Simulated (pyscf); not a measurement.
6 gas-phase steps of one pattern: hydrogen abstraction on the doublet surface, C–H broken and Ge–H or H–Si or H–Sn formed. Optimised with ωB97X-D3(BJ)/def2-SVP in PySCF. Electronic energies in kJ/mol, from the separated reactants; ΔE‡ at ωB97M-D3(BJ)/def2-TZVP, beside the barrier at r²SCAN/def2-TZVP on the same structures. Rows were drawn at random from the steps of this pattern with a verified saddle, stable references and no exit in the data more than 5 kcal/mol lower.

```
row                                                                                                                             step  ΔE‡(r²SCAN)    ΔE‡
---  -------------------------------------------------------------------------------------------------------------------------------  -----------  -----
1                                                                                        GeH₂ [singlet] + •H₂C–CH₃ → GeH₃• + H₂C=CH₂        -22.1      ?
2    cyclic H₅O₃Si₃ (SMILES O1[SiH]O[SiH2]O[SiH2]1) [doublet] + F–CH₂–F -> cyclic H₆O₃Si₃ (SMILES O1[SiH2]O[SiH2]O[SiH2]1) + F–CH•–F         61.9   74.6
3                                                                        H₃Si–O–SiH•–O–SiH₃ + F–CH₂–F → H₃Si–O–SiH₂–O–SiH₃ + F–CH•–F         62.2   73.9
4                                                                                            H₃C–SiH•–Cl + CH₄ -> H₃C–SiH₂–Cl + CH₃•         87.8   95.5
5                                                                                      H₃C–Si•(Cl)–Cl + CH₄ -> H₃C–SiH(Cl)–Cl + CH₃•         86.8   93.3
6                                                                                               H₃Ge–SnH₂• + CH₄ -> H₃Ge–SnH₃ + CH₃•        141.1  157.4
```

From a straight line through the complete rows, estimate the missing barrier and say how far the line can be trusted.

Over the 5 complete rows the means are +88.0 (ΔE‡(r²SCAN)) and 98.9 (ΔE‡); least squares gives b = 1.05 and a = 6.6 kJ/mol, with residuals of 3.2 kJ/mol (root mean square; largest 4.4, row 5). For row 1: 6.6 + 1.05 × (-22.1) = -16.6 kJ/mol, an extrapolation. The computed barrier is 17.2 kJ/mol, 33.8 over the line. The line follows the complete rows closely but misses this one by more than their scatter. Each barrier is that of the saddle found. Elements up to Kr have no core potential and no relativistic terms here. Elements past Kr carry the def2 core potentials, without spin-orbit coupling.
